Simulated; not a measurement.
Coupled-cluster diagnostics for the cluster BP₂⁻.

Geometry of the singlet (PBE0-D4/def2-TZVPD):

```xyz
3

B     0.1195    1.0779   -0.2466
P    -0.9605   -0.5469   -0.3460
P     0.8411   -0.5310    0.5925
```

Correlated methods freeze 11 core orbitals. Another isomer (triplet) lies 1.16 eV lower at PBE0-D4/def2-TZVPD; other spin states weren't run for this one.

Estimate the CCSD(T) correlation energy, the shares of MP2 and (T), T1 and the reference's ⟨S²⟩ for: charge -1, singlet, own geometry in def2-TZVPPD; and the rough time on 4 threads of Arm Neoverse V1 on a shared host.


```json
{"state": "charge -1, singlet, own geometry", "basis": "def2-TZVPPD", "correlation (eV)": "-12.050", "MP2 share (%)": "88.5", "(T) share (%)": "7.1", "T1": "0.019", "⟨S²⟩ (pure)": "0.00 (0.00)", "wall time": "2.5 s", "remarks": "restricted SCF unstable"}
```
Customary marks for T1 are 0.02 (closed shells), 0.045 (open shells) and about 0.05 (3d metals). T1 stays under 0.02 throughout.
